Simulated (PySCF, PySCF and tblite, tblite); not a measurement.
# C5H10: a scan of pseudorotation

Aim: follow energy and NMR parameters of C5H10 (`C1CCCC1`) along pseudorotation.

Computed with tblite 0.8.0 (tight binding) and PySCF 2.14.0 (DFT, with response routines of our own); each step states its level. Atoms count from 0 throughout.

## 1. The starting structure

15 atoms, charge 0, multiplicity 1; geometry from: force field or distance geometry start.

Bonds of the start (Å): C0–C1 1.50, C0–C4 1.52, C0–H5 1.11, C0–H6 1.10, C1–C2 1.54, C1–H7 1.11, C1–H8 1.10, C2–C3 1.54, C2–H10 1.09, C2–H9 1.09, C3–C4 1.52, C3–H11 1.08, C3–H12 1.10, C4–H13 1.09, C4–H14 1.11.

## 2. GFN2-xTB relaxation, start minimum

What the job is given:

```
{"job": {"xc": "GFN2-xTB", "basis": "xTB", "kind": "relax"}, "charge": 0, "multiplicity": 1}
C     -1.159800    -0.294300    -0.418000
C     -0.153200    -1.251700     0.158000
C      1.177600    -0.485800     0.203600
C      0.812300     0.988900    -0.064700
C     -0.699900     1.058800     0.098400
H     -2.194600    -0.525500    -0.105400
H     -1.130100    -0.316400    -1.516200
H     -0.431700    -1.527400     1.193100
H     -0.066700    -2.182100    -0.414300
H      1.857000    -0.848000    -0.561500
H      1.657400    -0.607800     1.169500
H      1.100000     1.253600    -1.075400
H      1.325100     1.660500     0.639800
H     -0.965900     1.184200     1.143300
H     -1.132000     1.900900    -0.472200
```

The run is started by

```console
$ OMP_NUM_THREADS=1 python ens_run.py task.json out
```

This one command runs the whole study; its stages follow in the order run.

The log of the run:

```text
step      E/eV     max force
  0    -430.29662    1.099
  1    -430.32521    0.114
  2    -430.32609    0.097
  3    -430.32753    0.071
  4    -430.32818    0.059
  5    -430.32846    0.041
  6    -430.32860    0.028
  7    -430.32870    0.025
  8    -430.32875    0.016
  9    -430.32878    0.013
 10    -430.32881    0.016
 11    -430.32885    0.021
 12    -430.32890    0.016
 13    -430.32894    0.016
 14    -430.32899    0.018
 15    -430.32904    0.027
 16    -430.32910    0.026
 17    -430.32916    0.021
 18    -430.32923    0.024
 19    -430.32929    0.020
 20    -430.32933    0.022
 21    -430.32936    0.012
 22    -430.32937    0.010
 23    -430.32939    0.010
 24    -430.32940    0.012
 25    -430.32941    0.008
 26    -430.32941    0.004
 27    -430.32942    0.004
 28    -430.32942    0.003
 29    -430.32942    0.004
 30    -430.32942    0.002
```

Relaxing gained 0.033 eV and moved the atoms by 0.02 Å on average (rms).

## 3. Relaxed scan, pseudorotation

What the job is given:

```
{"job": {"xc": "GFN2-xTB", "basis": "xTB", "coordinate": [["phase", [0, 1, 2, 3, 4], 1]], "kind": "drive"}, "charge": 0, "multiplicity": 1}
C     -1.168590    -0.291040    -0.425109
C     -0.151866    -1.261064     0.175985
C      1.176758    -0.484552     0.202063
C      0.816267     0.988092    -0.063251
C     -0.701734     1.062525     0.098694
H     -2.191755    -0.528031    -0.136231
H     -1.104707    -0.306204    -1.514489
H     -0.453351    -1.520906     1.191762
H     -0.076455    -2.184414    -0.396875
H      1.861523    -0.854705    -0.560582
H      1.669170    -0.599359     1.167386
H      1.086736     1.261316    -1.084206
H      1.335362     1.666097     0.612960
H     -0.963793     1.159852     1.153604
H     -1.137978     1.900384    -0.443623
```

The log of the run:

```text
point  coordinate     E/eV
  0     90.000     -430.32924
  1    108.000     -430.32915
  2    126.000     -430.32936
  3    144.000     -430.32930
  4    162.000     -430.32909
  5    180.000     -430.32939
  6    198.000     -430.32922
  7    216.000     -430.32913
  8    234.000     -430.32936
  9    252.000     -430.32926
 10    270.000     -430.32904
 11    288.000     -430.32900
 12    306.000     -430.32936
 13    324.000     -430.32923
 14    342.000     -430.32902
 15    360.000     -430.32939
 16    378.000     -430.32920
 17    396.000     -430.32904
 18    414.000     -430.32932
 19    432.000     -430.32926
```

The highest point is number 11, 0.0 kcal/mol above the first.

## 4. Shieldings, coordinate held at 0: BP86/pcSseg-1

What the job is given:

```
{"job": {"kind": "nmr", "xc": "BP86", "basis": "pcSseg-1", "every": 2, "pop": false}, "charge": 0, "multiplicity": 1}
C     -1.216724    -0.393174    -0.176280
C      0.038785    -1.279725    -0.097246
C      1.139587    -0.364698     0.438170
C      0.790330     0.987601    -0.173060
C     -0.727647     1.056514    -0.008159
H     -1.927744    -0.651172     0.608121
H     -1.721699    -0.526569    -1.132726
H     -0.114557    -2.151538     0.537309
H      0.310275    -1.633683    -1.092614
H      2.136664    -0.708360     0.166046
H      1.079677    -0.302342     1.525964
H      1.054657     0.994216    -1.231866
H      1.300180     1.817262     0.315184
H     -0.968314     1.419085     0.992215
H     -1.188976     1.731094    -0.728216
```

The log of the run:

```text
coarse grid: 11632 points
cycle   1  E = -196.3846462881  dE =  2.862e-01  |g| = 5.667e-01  |ddm| = 3.330e+00
cycle   2  E = -196.2337529298  dE =  1.509e-01  |g| = 9.568e-01  |ddm| = 1.377e+00
cycle   3  E = -196.4751795120  dE = -2.414e-01  |g| = 6.899e-02  |ddm| = 9.262e-01
cycle   4  E = -196.4762256002  dE = -1.046e-03  |g| = 4.882e-03  |ddm| = 8.271e-02
cycle   5  E = -196.4762301540  dE = -4.554e-06  |g| = 2.016e-03  |ddm| = 7.406e-03
final grid: 109760 points
cycle   6  E = -196.5207049438  dE = -6.145e-05  |g| = 6.231e-03  |ddm| = 3.459e-02
cycle   7  E = -196.5206865107  dE =  1.843e-05  |g| = 1.047e-02  |ddm| = 1.441e-02
cycle   8  E = -196.5207148297  dE = -2.832e-05  |g| = 3.892e-04  |ddm| = 9.040e-03
cycle   9  E = -196.5207148614  dE = -3.168e-08  |g| = 1.109e-04  |ddm| = 5.541e-04
cycle  10  E = -196.5207148635  dE = -2.049e-09  |g| = 6.070e-05  |ddm| = 1.438e-04
cycle  11  E = -196.5207148644  dE = -9.259e-10  |g| = 3.355e-06  |ddm| = 5.262e-05
converged SCF energy = -196.5207148644

GIAO shielding tensors (ppm)
atom      isotropic    diamagn.    paramagn.     s11        s22        s33       span
  0 C      155.856     247.350     -91.494    125.376    169.743    172.449     47.072
  1 C      152.468     247.503     -95.035    124.844    162.958    169.602     44.758
  2 C      149.428     247.741     -98.313    125.834    157.801    164.649     38.815
  3 C      149.432     247.741     -98.309    125.929    157.786    164.581     38.652
  4 C      152.399     247.507     -95.108    124.721    162.915    169.561     44.839
  5 H       29.969      30.186      -0.216     24.873     28.249     36.785     11.912
  6 H       29.969      30.178      -0.209     24.870     28.250     36.786     11.917
  7 H       29.839      29.912      -0.074     25.235     27.721     36.559     11.324
  8 H       30.194      30.628      -0.433     25.081     28.450     37.052     11.971
  9 H       29.874      29.925      -0.052     25.450     27.346     36.824     11.374
 10 H       30.422      30.948      -0.526     25.972     28.267     37.027     11.055
 11 H       30.419      30.932      -0.513     25.977     28.255     37.024     11.048
 12 H       29.874      29.930      -0.057     25.462     27.337     36.822     11.360
 13 H       30.189      30.638      -0.450     25.073     28.450     37.043     11.971
 14 H       29.835      29.910      -0.075     25.229     27.723     36.554     11.325
```

Wall time 16 s (1 thread of Arm Neoverse V1, shared host); peak memory 0.56 GiB.

Key values: HOMO -7.49 eV, LUMO 0.62 eV; dipole 0.02 D.

## 5. Shieldings, coordinate held at 72: BP86/pcSseg-1

What the job is given:

```
{"job": {"kind": "nmr", "xc": "BP86", "basis": "pcSseg-1", "every": 2, "pop": false}, "charge": 0, "multiplicity": 1}
C     -1.143738    -0.393974    -0.411000
C     -0.042219    -1.266988     0.190304
C      1.215801    -0.380333     0.198132
C      0.731349     1.053154    -0.082395
C     -0.787248     1.003364     0.084607
H     -2.140377    -0.709511    -0.104391
H     -1.093309    -0.421915    -1.500732
H     -0.311855    -1.543054     1.210692
H      0.106625    -2.185713    -0.375541
H      1.925525    -0.701159    -0.564181
H      1.720809    -0.440897     1.161709
H      0.976190     1.336341    -1.106899
H      1.193857     1.778761     0.585606
H     -1.053714     1.100906     1.138312
H     -1.291498     1.791778    -0.473138
```

The log of the run:

```text
coarse grid: 11632 points
cycle   1  E = -196.3856573036  dE =  2.859e-01  |g| = 5.661e-01  |ddm| = 3.330e+00
cycle   2  E = -196.2351423958  dE =  1.505e-01  |g| = 9.556e-01  |ddm| = 1.375e+00
cycle   3  E = -196.4760017933  dE = -2.409e-01  |g| = 6.885e-02  |ddm| = 9.251e-01
cycle   4  E = -196.4770452998  dE = -1.044e-03  |g| = 4.855e-03  |ddm| = 8.254e-02
cycle   5  E = -196.4770500901  dE = -4.790e-06  |g| = 1.987e-03  |ddm| = 7.352e-03
final grid: 109760 points
cycle   6  E = -196.5207154785  dE = -6.151e-05  |g| = 5.758e-03  |ddm| = 3.369e-02
cycle   7  E = -196.5206995930  dE =  1.589e-05  |g| = 9.722e-03  |ddm| = 1.327e-02
cycle   8  E = -196.5207239569  dE = -2.436e-05  |g| = 3.148e-04  |ddm| = 8.351e-03
cycle   9  E = -196.5207239501  dE =  6.830e-09  |g| = 1.160e-04  |ddm| = 4.662e-04
cycle  10  E = -196.5207239788  dE = -2.867e-08  |g| = 5.369e-05  |ddm| = 1.465e-04
cycle  11  E = -196.5207239795  dE = -7.211e-10  |g| = 4.675e-06  |ddm| = 4.909e-05
converged SCF energy = -196.5207239795

GIAO shielding tensors (ppm)
atom      isotropic    diamagn.    paramagn.     s11        s22        s33       span
  0 C      149.460     247.704     -98.244    125.517    158.204    164.660     39.142
  1 C      152.444     247.466     -95.023    124.471    163.244    169.616     45.145
  2 C      155.797     247.329     -91.532    125.093    169.796    172.504     47.411
  3 C      152.428     247.490     -95.061    124.440    163.198    169.647     45.208
  4 C      149.471     247.707     -98.236    125.563    158.147    164.703     39.140
  5 H       29.869      29.916      -0.047     25.445     27.349     36.812     11.367
  6 H       30.406      30.925      -0.519     25.924     28.278     37.016     11.093
  7 H       30.181      30.622      -0.441     25.050     28.458     37.036     11.986
  8 H       29.836      29.906      -0.070     25.223     27.728     36.555     11.332
  9 H       29.964      30.176      -0.212     24.860     28.254     36.778     11.918
 10 H       29.968      30.189      -0.221     24.861     28.262     36.782     11.921
 11 H       30.182      30.626      -0.444     25.044     28.469     37.034     11.990
 12 H       29.830      29.908      -0.078     25.214     27.731     36.546     11.332
 13 H       30.405      30.924      -0.520     25.923     28.275     37.016     11.093
 14 H       29.867      29.917      -0.049     25.448     27.347     36.808     11.360
```

It took 16 s on 1 thread of Arm Neoverse V1, shared host; peak memory 0.5 GiB.

This run: HOMO -7.48 eV, LUMO 0.61 eV; dipole 0.02 D.

## 6. Shieldings, coordinate held at 144: BP86/pcSseg-1

What the job is given:

```
{"job": {"kind": "nmr", "xc": "BP86", "basis": "pcSseg-1", "every": 2, "pop": false}, "charge": 0, "multiplicity": 1}
C     -1.187516    -0.362537    -0.328180
C     -0.093090    -1.241961     0.276174
C      1.184325    -0.475350    -0.049072
C      0.798937     0.976532     0.234460
C     -0.686615     1.082104    -0.153756
H     -2.152842    -0.520957     0.151058
H     -1.297061    -0.594268    -1.388429
H     -0.218538    -1.308624     1.358148
H     -0.097934    -2.250850    -0.134985
H      1.429369    -0.599920    -1.105137
H      2.037327    -0.803957     0.543596
H      1.418857     1.680274    -0.319508
H      0.923791     1.186030     1.297770
H     -1.249147     1.600164     0.622394
H     -0.810214     1.644783    -1.078845
```

The log of the run:

```text
coarse grid: 11632 points
cycle   1  E = -196.3856203747  dE =  2.856e-01  |g| = 5.658e-01  |ddm| = 3.329e+00
cycle   2  E = -196.2352475273  dE =  1.504e-01  |g| = 9.552e-01  |ddm| = 1.374e+00
cycle   3  E = -196.4758864294  dE = -2.406e-01  |g| = 6.890e-02  |ddm| = 9.245e-01
cycle   4  E = -196.4769308381  dE = -1.044e-03  |g| = 4.841e-03  |ddm| = 8.262e-02
cycle   5  E = -196.4769353306  dE = -4.493e-06  |g| = 1.944e-03  |ddm| = 7.329e-03
final grid: 109760 points
cycle   6  E = -196.5207063545  dE = -6.156e-05  |g| = 5.446e-03  |ddm| = 3.313e-02
cycle   7  E = -196.5206924059  dE =  1.395e-05  |g| = 9.126e-03  |ddm| = 1.261e-02
cycle   8  E = -196.5207139745  dE = -2.157e-05  |g| = 3.388e-04  |ddm| = 7.893e-03
cycle   9  E = -196.5207140095  dE = -3.499e-08  |g| = 1.109e-04  |ddm| = 5.042e-04
cycle  10  E = -196.5207140116  dE = -2.150e-09  |g| = 5.709e-05  |ddm| = 1.433e-04
cycle  11  E = -196.5207140124  dE = -8.192e-10  |g| = 3.314e-06  |ddm| = 5.032e-05
converged SCF energy = -196.5207140124

GIAO shielding tensors (ppm)
atom      isotropic    diamagn.    paramagn.     s11        s22        s33       span
  0 C      152.417     247.496     -95.080    124.492    163.128    169.629     45.138
  1 C      149.459     247.708     -98.248    125.619    158.066    164.694     39.076
  2 C      149.447     247.714     -98.267    125.564    158.123    164.653     39.089
  3 C      152.436     247.477     -95.042    124.529    163.178    169.600     45.070
  4 C      155.807     247.341     -91.533    125.130    169.803    172.490     47.360
  5 H       29.831      29.911      -0.080     25.217     27.729     36.546     11.329
  6 H       30.183      30.629      -0.445     25.049     28.466     37.035     11.986
  7 H       30.407      30.928      -0.521     25.932     28.273     37.017     11.085
  8 H       29.867      29.918      -0.051     25.448     27.345     36.810     11.362
  9 H       30.409      30.929      -0.520     25.933     28.276     37.017     11.085
 10 H       29.869      29.918      -0.050     25.445     27.347     36.813     11.367
 11 H       29.835      29.905      -0.070     25.225     27.726     36.553     11.328
 12 H       30.183      30.625      -0.442     25.055     28.456     37.037     11.982
 13 H       29.968      30.189      -0.221     24.861     28.261     36.782     11.921
 14 H       29.964      30.177      -0.212     24.861     28.255     36.778     11.918
```

Run time: 16 s. Hardware: 1 thread of Arm Neoverse V1, shared host; peak memory 0.5 GiB.

In short: HOMO -7.49 eV, LUMO 0.61 eV; dipole 0.02 D.

## 7. Shieldings, coordinate held at 216: BP86/pcSseg-1

What the job is given:

```
{"job": {"kind": "nmr", "xc": "BP86", "basis": "pcSseg-1", "every": 2, "pop": false}, "charge": 0, "multiplicity": 1}
C     -1.244316    -0.315190    -0.036747
C     -0.054105    -1.288177     0.038295
C      1.213211    -0.414956     0.054026
C      0.718032     1.007178     0.317078
C     -0.632820     1.040780    -0.389660
H     -1.737845    -0.251212     0.934091
H     -1.987331    -0.632142    -0.767533
H     -0.118371    -1.903174     0.935539
H     -0.045574    -1.961311    -0.818780
H      1.707543    -0.455731    -0.917289
H      1.928450    -0.745191     0.806254
H      1.407970     1.763164    -0.056115
H      0.579082     1.165400     1.387696
H     -1.257565     1.873697    -0.068864
H     -0.482842     1.117158    -1.467922
```

The log of the run:

```text
coarse grid: 11632 points
cycle   1  E = -196.3856175114  dE =  2.848e-01  |g| = 5.662e-01  |ddm| = 3.329e+00
cycle   2  E = -196.2350439635  dE =  1.506e-01  |g| = 9.557e-01  |ddm| = 1.376e+00
cycle   3  E = -196.4759862720  dE = -2.409e-01  |g| = 6.892e-02  |ddm| = 9.254e-01
cycle   4  E = -196.4770317183  dE = -1.045e-03  |g| = 4.841e-03  |ddm| = 8.261e-02
cycle   5  E = -196.4770362519  dE = -4.534e-06  |g| = 1.962e-03  |ddm| = 7.347e-03
final grid: 109760 points
cycle   6  E = -196.5207474134  dE = -5.762e-05  |g| = 6.156e-03  |ddm| = 3.529e-02
cycle   7  E = -196.5207291620  dE =  1.825e-05  |g| = 1.038e-02  |ddm| = 1.423e-02
cycle   8  E = -196.5207568228  dE = -2.766e-05  |g| = 3.213e-04  |ddm| = 8.949e-03
cycle   9  E = -196.5207568430  dE = -2.019e-08  |g| = 1.216e-04  |ddm| = 4.727e-04
cycle  10  E = -196.5207568458  dE = -2.817e-09  |g| = 5.521e-05  |ddm| = 1.509e-04
cycle  11  E = -196.5207568466  dE = -7.645e-10  |g| = 3.787e-06  |ddm| = 4.857e-05
converged SCF energy = -196.5207568466

GIAO shielding tensors (ppm)
atom      isotropic    diamagn.    paramagn.     s11        s22        s33       span
  0 C      152.413     247.467     -95.054    124.298    163.314    169.628     45.330
  1 C      155.772     247.305     -91.534    124.949    169.792    172.574     47.625
  2 C      152.499     247.448     -94.949    124.362    163.408    169.728     45.366
  3 C      149.528     247.677     -98.150    125.441    158.374    164.767     39.326
  4 C      149.479     247.692     -98.214    125.390    158.333    164.713     39.323
  5 H       30.176      30.622      -0.446     25.037     28.464     37.027     11.990
  6 H       29.833      29.907      -0.074     25.219     27.732     36.549     11.330
  7 H       29.966      30.178      -0.212     24.859     28.260     36.780     11.921
  8 H       29.962      30.173      -0.211     24.853     28.258     36.776     11.923
  9 H       30.182      30.617      -0.435     25.037     28.471     37.038     12.000
 10 H       29.835      29.903      -0.068     25.215     27.735     36.555     11.341
 11 H       29.869      29.912      -0.043     25.444     27.353     36.810     11.366
 12 H       30.401      30.917      -0.517     25.899     28.286     37.017     11.118
 13 H       29.866      29.913      -0.048     25.441     27.352     36.804     11.363
 14 H       30.397      30.914      -0.517     25.897     28.284     37.010     11.112
```

It took 16 s on 1 thread of Arm Neoverse V1, shared host; peak memory 0.57 GiB.

This run: HOMO -7.48 eV, LUMO 0.61 eV; dipole 0.02 D.

## 8. Shieldings, coordinate held at 288: BP86/pcSseg-1

What the job is given:

```
{"job": {"kind": "nmr", "xc": "BP86", "basis": "pcSseg-1", "every": 2, "pop": false}, "charge": 0, "multiplicity": 1}
C     -1.221757    -0.368597     0.068342
C     -0.014115    -1.260293    -0.199599
C      1.154339    -0.438067     0.343828
C      0.775301     1.029421     0.076705
C     -0.716124     1.025302    -0.303959
H     -1.479960    -0.405145     1.127890
H     -2.097267    -0.661623    -0.509771
H     -0.092687    -2.234705     0.281039
H      0.099973    -1.413845    -1.274048
H      2.099267    -0.708986    -0.125505
H      1.253980    -0.609921     1.416567
H      1.376394     1.446097    -0.731149
H      0.953458     1.637963     0.962931
H     -1.271601     1.811549     0.205772
H     -0.828970     1.180421    -1.377712
```

The log of the run:

```text
coarse grid: 11632 points
cycle   1  E = -196.3857912792  dE =  2.852e-01  |g| = 5.657e-01  |ddm| = 3.330e+00
cycle   2  E = -196.2354722201  dE =  1.503e-01  |g| = 9.550e-01  |ddm| = 1.375e+00
cycle   3  E = -196.4760268820  dE = -2.406e-01  |g| = 6.890e-02  |ddm| = 9.247e-01
cycle   4  E = -196.4770744232  dE = -1.048e-03  |g| = 4.832e-03  |ddm| = 8.259e-02
cycle   5  E = -196.4770788697  dE = -4.447e-06  |g| = 1.979e-03  |ddm| = 7.327e-03
final grid: 109760 points
cycle   6  E = -196.5207450225  dE = -6.119e-05  |g| = 5.591e-03  |ddm| = 3.384e-02
cycle   7  E = -196.5207301232  dE =  1.490e-05  |g| = 9.405e-03  |ddm| = 1.308e-02
cycle   8  E = -196.5207530833  dE = -2.296e-05  |g| = 3.098e-04  |ddm| = 8.141e-03
cycle   9  E = -196.5207531021  dE = -1.882e-08  |g| = 1.227e-04  |ddm| = 4.985e-04
cycle  10  E = -196.5207531051  dE = -2.968e-09  |g| = 5.346e-05  |ddm| = 1.557e-04
cycle  11  E = -196.5207531058  dE = -7.106e-10  |g| = 5.128e-06  |ddm| = 4.664e-05
converged SCF energy = -196.5207531058

GIAO shielding tensors (ppm)
atom      isotropic    diamagn.    paramagn.     s11        s22        s33       span
  0 C      149.543     247.663     -98.120    125.341    158.501    164.788     39.447
  1 C      149.509     247.680     -98.171    125.333    158.442    164.753     39.420
  2 C      152.419     247.471     -95.052    124.241    163.372    169.645     45.404
  3 C      155.764     247.289     -91.525    124.836    169.850    172.606     47.770
  4 C      152.503     247.434     -94.931    124.299    163.485    169.725     45.427
  5 H       30.396      30.909      -0.513     25.881     28.291     37.016     11.135
  6 H       29.870      29.911      -0.041     25.442     27.359     36.809     11.367
  7 H       29.868      29.922      -0.054     25.443     27.358     36.803     11.361
  8 H       30.393      30.910      -0.518     25.881     28.288     37.009     11.128
  9 H       29.834      29.916      -0.082     25.218     27.735     36.548     11.330
 10 H       30.174      30.626      -0.453     25.030     28.468     37.023     11.993
 11 H       29.962      30.173      -0.210     24.846     28.264     36.777     11.930
 12 H       29.965      30.170      -0.206     24.853     28.261     36.779     11.926
 13 H       29.834      29.891      -0.057     25.215     27.732     36.555     11.340
 14 H       30.178      30.604      -0.427     25.033     28.466     37.034     12.001
```

It took 16 s on 1 thread of Arm Neoverse V1, shared host; peak memory 0.57 GiB.

In short: HOMO -7.48 eV, LUMO 0.61 eV; dipole 0.02 D.

[end of part 1 of 3]
